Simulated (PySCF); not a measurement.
**Worked example: correlation energy of Ga–Ga–OH⁺, singlet**

Geometry: that of the Ga–Ga–OH, doublet, kept fixed.

```xyz
4

Ga    0.0000    0.0000   -3.1351
Ga    0.0000    0.0000   -0.4434
O     0.0000    0.0000    1.3134
H     0.0000    0.0000    2.2651
```

Basis cc-pVDZ; PySCF 2.14.0. Correlated methods freeze the noble-gas cores and the filled d shells of p-block atoms, which leaves 12 electrons in 44 orbitals. Prefix R: restricted or restricted open-shell reference. No spin–orbit coupling is included, and no scalar relativity.

Full CI isn't at hand for all of this; RCCSDT(Q) serves as the reference, and is uncertain by about the last step of the cluster series.

```tsv
level	total energy (hartree)
RHF	-3921.691257
RMP2	-3921.933424
RCCSD	-3921.955792
RCCSD(T)	-3921.962994
RCCSDT	-3921.963663
RCCSDT(Q)	-3921.964596
```

**Question.** What is the correlation energy at RCCSDT(Q), and what share of it do RMP2 and RCCSD recover?

**Answer.** E(corr) = -3921.964596 − (-3921.691257) = -0.273339 hartree = -7.438 eV. RMP2: -0.242167 / -0.273339 = 88.60 %. RCCSD: -0.264535 / -0.273339 = 96.78 %.

**Question.** By how many kcal/mol does RCCSD(T) miss RCCSDT(Q) (1 hartree = 627.509 kcal/mol), and which steps make up the rest?

**Answer.** -3921.962994 − (-3921.964596) = 0.001602 hartree = 1.01 kcal/mol. Steps: RCCSDT − RCCSD(T) = -0.42, RCCSDT(Q) − RCCSDT = -0.59 kcal/mol. Differences between like states or geometries often cancel part of this.

Timing: 42 timed runs behind this (inputs of 4 atoms) took 2.9 s to 23 min of wall time each (median 15 s), on one thread of Arm Neoverse V2. Among them: CCSD(T)/cc-pVDZ (7 runs), 2.9 to 9.9 s each; CCSDT(Q)/cc-pVDZ, 4.1 min; CCSDT/cc-pVDZ (2 runs), 20 to 23 min each. The times give a sense of scale, and aren't a controlled comparison. The hosts were shared with other jobs, which can slow a run.
